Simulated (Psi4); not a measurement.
**C3H8S (2-propanethiol) at r2SCAN/cc-pVDZ**

Aim: the energy change on altering one bond length of C3H8S (2-propanethiol) at r2SCAN/cc-pVDZ, from 2 runs. Input form: a Python script.

The calculation is run with Psi4 1.11.

## Step 1: The structure to begin with

The species is C3H8S (12 atoms), typed as a singlet with charge 0. SMILES: `CC(C)S`. The coordinates come from a PBE0-D4/def2-TZVP relaxation.

Bond lengths: C1–C2 1.518 Å, C2–C3 1.518 Å, C2–S4 1.822 Å, C1–H5 1.090 Å, C1–H6 1.094 Å, C1–H7 1.094 Å, C2–H8 1.095 Å, C3–H9 1.095 Å, C3–H10 1.094 Å, C3–H11 1.090 Å, S4–H12 1.344 Å. Some angles: C1–C2–C3 112.3°, C1–C2–S4 111.9°, C3–C2–S4 111.9°, C1–C2–H8 109.0°, C3–C2–H8 109.0°, S4–C2–H8 102.2°, C2–C1–H5 111.4°, C2–C1–H6 110.6°, C2–C1–H7 110.4°, C2–C3–H9 110.4°.

## Step 2: Energy and forces at r2SCAN/cc-pVDZ

Contents of run.py:

```python
import psi4

psi4.set_memory(1600000000)
psi4.set_num_threads(1)
psi4.core.set_output_file('output.dat', False)

molecule = psi4.geometry("""
C
C 1 1.517754
C 2 1.517616 1 112.33229
S 2 1.822111 3 111.88552 1 -126.81673
H 1 1.090371 2 111.35303 3 178.71313
H 1 1.093713 5 108.00702 2 -121.5726
H 1 1.094421 5 108.6291 6 -116.59854
H 2 1.095293 3 109.01421 1 120.9269
H 3 1.094536 2 110.43654 8 62.99097
H 3 1.093692 9 107.73906 2 -120.8506
H 3 1.090393 10 108.00883 9 117.16418
H 4 1.344209 2 96.37345 8 -179.98317
symmetry c1
no_reorient
no_com
""")

psi4.set_options({
    'basis': 'cc-pVDZ',
    'puream': True,
    'e_convergence': 1e-09,
    'd_convergence': 1e-08,
    'scf_type': 'pk',
    'dft_radial_points': 99,
    'dft_spherical_points': 590,
})

e_tot, wfn = psi4.gradient("R2SCAN", return_wfn=True)
psi4.oeprop(wfn, "WIBERG_LOWDIN_INDICES", "QUADRUPOLE", "LOWDIN_CHARGES", title="R2SCAN")
print('gradient / Eh bohr^-1')
print(e_tot.np.round(6))
print(f'energy = {wfn.energy():.10f} Eh')
for k, v in sorted(psi4.core.scalar_variables().items()):
    print(f'{k:45s} {v:18.10f}')
```

On the command line:

```
python run.py
```

output.dat:

```text
gradient() will perform analytic gradient computation.

   => Loading Basis Set <=

    Name: CC-PVDZ
    Role: ORBITAL
    Keyword: BASIS

         ---------------------------------------------------------
                                   SCF
                              RKS Reference
                        1 Threads,   1525 MiB Core
         ---------------------------------------------------------

  ==> Geometry <==

    Molecular point group: c1
    Full point group: C1

    Geometry (in Angstrom), charge = 0, multiplicity = 1:

[... 134 lines left out ...]
                        Total Energy        Delta E     RMS |[F,P]|
[... 5 lines left out ...]
   @RKS iter   4:  -517.22580014418634   -1.17232e-02   6.84119e-04 DIIS/ADIIS
[... 4 lines left out ...]
   @RKS iter   9:  -517.22829688011132   -1.63012e-08   3.53567e-07 DIIS
[... 32 lines left out ...]
    Final Occupation by Irrep:
[... 12 lines left out ...]
    DFT Exchange-Correlation Energy =     -44.8778486414363513
[... 18 lines left out ...]
 Dipole Y            :          4.7712115           -5.2938544           -0.5226429
[... 118 lines left out ...]
 Dipole Z            :          3.1983633           -3.5487621           -0.3503988
[... 32 lines left out ...]
                 6                   7                   8                   9                  10

    1     0.95672936167182     0.95061092218776     0.05338195221940     0.00556230120630     0.00578242699850
    2     0.05263315127911     0.05364241040901     0.92318791847290     0.05364660936748     0.05264581204600
    3     0.00578273221456     0.00556292728232     0.05338923894899     0.95055658989189     0.95672733529166
[... 8 lines of this table left out ...]
   12     0.00287566153674     0.00067237540292     0.01196417472407     0.00067237416544     0.00287345941735

                11                  12

    1     0.01209373677918     0.00508350070171
    2     0.05458616420704     0.03713376822234
    3     0.95657824685671     0.00508009037628
[... 8 lines of this table left out ...]
   12     0.00044287733572     0.00000000000000

  Atomic Valences:

 #  #
 Irrep: 1
      1:    4.195513293568061
      2:    4.650377955671527
      3:    4.195586301534777
      4:    2.551958484242765
      5:    1.124334330882709
      6:    1.124081475542983
      7:    1.120628196291732
      8:    1.130625129715684
      9:    1.120578691054077
     10:    1.124088921725438
     11:    1.124326407117850
     12:    1.162580936202379
```

On the terminal:

```text
gradient / Eh bohr^-1
[[ 3.5700e-04 -2.3200e-04 -1.8430e-03]
 [ 1.4280e-03  4.1260e-03  2.8410e-03]
 [ 4.4100e-04 -1.7020e-03  4.6100e-04]
 [-1.8050e-03 -1.0651e-02 -7.1400e-03]
 [ 1.5600e-04 -5.6910e-03  2.4140e-03]
 [-5.1770e-03  2.9480e-03  2.3380e-03]
 [ 4.8240e-03  3.1170e-03  2.2230e-03]
 [ 5.2850e-03 -3.2670e-03 -2.1970e-03]
 [ 4.7670e-03  3.2010e-03  2.0180e-03]
 [-5.1910e-03  3.2850e-03  1.8400e-03]
 [ 1.5000e-04  7.4000e-05 -6.1690e-03]
 [-5.2900e-03  4.4050e-03  2.9530e-03]]
energy = -517.2282968809 Eh
CURRENT ENERGY                                   -517.2282968809
CURRENT REFERENCE ENERGY                         -517.2282968809
DD SOLVATION ENERGY                                 0.0000000000
DFT FUNCTIONAL TOTAL ENERGY                      -517.2282968809
DFT TOTAL ENERGY                                 -517.2282968809
DFT VV10 ENERGY                                     0.0000000000
DFT XC ENERGY                                     -44.8778486414
GRID ELECTRONS ALPHA                               20.9999986711
GRID ELECTRONS BETA                                20.9999986711
GRID ELECTRONS TOTAL                               41.9999973423
NUCLEAR REPULSION ENERGY                          170.6345514063
ONE-ELECTRON ENERGY                             -1047.5597003742
PCM POLARIZATION ENERGY                             0.0000000000
PE ENERGY                                           0.0000000000
SCF ITERATION ENERGY                             -517.2282968809
SCF ITERATIONS                                     12.0000000000
SCF TOTAL ENERGY                                 -517.2282968809
TWO-ELECTRON ENERGY                               404.5747007285
XC GRID RADIAL POINTS                              99.0000000000
XC GRID SPHERICAL POINTS                          590.0000000000
XC GRID TOTAL POINTS                           653213.0000000000
```

Run time: 93 s. Hardware: 1 thread of Intel Xeon Platinum 8488C (Sapphire Rapids), shared host; peak memory 0.9 GiB.

## Step 3: The distorted shape, same level

Contents of job.py:

```python
import psi4

psi4.set_memory(1600000000)
psi4.set_num_threads(1)
psi4.set_output_file('psi4.out', False)

m = psi4.geometry("""
0 1
C     -1.073524     0.925748    -0.229430
C     -0.126124    -0.239152    -0.008030
C      0.644076    -0.116652     1.293870
S     -0.979024    -1.843552    -0.144230
H     -1.601524     0.833148    -1.178930
H     -1.819424     0.971348     0.569170
H     -0.523224     1.871748    -0.226230
H      0.939900    -0.306500    -1.256300
H      1.213876     0.817648     1.314370
H     -0.041124    -0.107852     2.146270
H      1.335676    -0.949252     1.425870
H     -1.801024    -1.665052     0.904270
symmetry c1
no_reorient
no_com
""")

options = {'basis': 'cc-pVDZ', 'puream': True, 'e_convergence': 1e-09, 'd_convergence': 1e-08, 'scf_type': 'pk', 'dft_radial_points': 99, 'dft_spherical_points': 590}
psi4.set_options(options)

energy_value, wavefunction = psi4.gradient("r2scan", return_wfn=True)
psi4.oeprop(wavefunction, "QUADRUPOLE", "MULLIKEN_CHARGES", "DIPOLE", title="R2SCAN")
print('gradient / Eh bohr^-1')
print(energy_value.np.round(6))
print(f'energy = {wavefunction.energy():.10f} Eh')
```

On the command line:

```
python job.py
```

psi4.out:

```text
Psi4 1.11 release

gradient() will perform analytic gradient computation.

   => Loading Basis Set <=

    Name: CC-PVDZ
    Role: ORBITAL
    Keyword: BASIS

         ---------------------------------------------------------
                                   SCF
                              RKS Reference
                        1 Threads,   1525 MiB Core
         ---------------------------------------------------------

  ==> Geometry <==

    Molecular point group: c1
    Full point group: C1

    Geometry (in Angstrom), charge = 0, multiplicity = 1:

[... 134 lines left out ...]
                        Total Energy        Delta E     RMS |[F,P]|
[... 5 lines left out ...]
   @RKS iter   4:  -517.15515359861263   -2.41662e-02   9.73468e-04 ADIIS/DIIS
[... 4 lines left out ...]
   @RKS iter   9:  -517.16026525365646   -1.34049e-08   4.77603e-07 DIIS
[... 32 lines left out ...]
    Final Occupation by Irrep:
[... 12 lines left out ...]
    DFT Exchange-Correlation Energy =     -44.7375299906204233
[... 18 lines left out ...]
 Dipole Y            :         47.1275981          -46.5098109            0.6177872
[... 118 lines left out ...]
 Dipole Z            :        -14.1115793           14.6062034            0.4946241
[... 2 lines left out ...]
 L = 2.  Multiply by 1.3450342976 to convert [e a0^2] to [Debye ang]
 Quadrupole XX       :       -161.9225567          137.0226132          -24.8999435
 Quadrupole XY       :        -75.2415818           75.0075437           -0.2340381
 Quadrupole XZ       :        -38.2186416           36.8407089           -1.3779327
[... 5 lines of this table left out ...]
 Traceless ZZ        :         74.0135278          -73.1605660            0.8529618

 ------------------------------------------------------------------------------------
  Mulliken Charges: (a.u.)
   Center  Symbol    Alpha    Beta     Spin     Total
       1     C     2.97921  2.97921  0.00000  0.04159
       2     C     3.18393  3.18393  0.00000 -0.36787
       3     C     2.97920  2.97920  0.00000  0.04160
[... 8 lines of this table left out ...]
      12     H     0.46066  0.46066  0.00000  0.07868

   Total alpha = 21.00000, Total beta = 21.00000, Total charge = -0.00000
```

On the terminal:

```text
gradient / Eh bohr^-1
[[-0.010527  0.00222   0.009704]
 [-0.038453 -0.002025  0.042084]
 [-0.007599  0.00032   0.012353]
 [-0.006726  0.009066  0.013785]
 [ 0.003162  0.000325  0.004716]
 [ 0.003894  0.001994 -0.006445]
 [-0.002485 -0.00505  -0.000332]
 [ 0.053675 -0.003111 -0.062667]
 [-0.002709 -0.004828 -0.000563]
 [ 0.006719  0.000291 -0.003957]
 [-0.00346   0.004343 -0.001171]
 [ 0.00458  -0.003175 -0.007335]]
energy = -517.1602652553 Eh
```

Run time: 100 s. Hardware: 1 thread of Intel Xeon Platinum 8488C (Sapphire Rapids), shared host; peak memory 0.91 GiB.

## Step 4: Results

At r2SCAN/cc-pVDZ:

```
                                                         quantity          value
                                        first shape: total energy  -517.22830 Eh
                                       first shape: dipole moment         1.71 D
                                         first shape: HOMO energy       -5.61 eV
                                         first shape: LUMO energy        0.35 eV
                                       first shape: HOMO–LUMO gap        5.96 eV
                            first shape: largest force on an atom     0.666 eV/Å
                                    distorted shape: total energy  -517.16027 Eh
                                   distorted shape: dipole moment         2.02 D
                                     distorted shape: HOMO energy       -5.70 eV
                                     distorted shape: LUMO energy       -1.13 eV
                                   distorted shape: HOMO–LUMO gap        4.57 eV
                        distorted shape: largest force on an atom     4.246 eV/Å
energy change with the C2–H8 bond stretched from 1.095 to 1.643 Å       1.851 eV
```

What this shows: One bond (distorted shape) is far stretched, which a spin-restricted single reference describes badly; a broken-symmetry solution may lie lower. With the C2–H8 bond stretched from 1.095 to 1.643 Å the energy rises by 1.85 eV (43 kcal/mol). The first shape isn't relaxed at this level, so the change isn't measured from a minimum. The largest force (first shape) is 0.67 eV/Å: the shape isn't a stationary point for this species at this level.
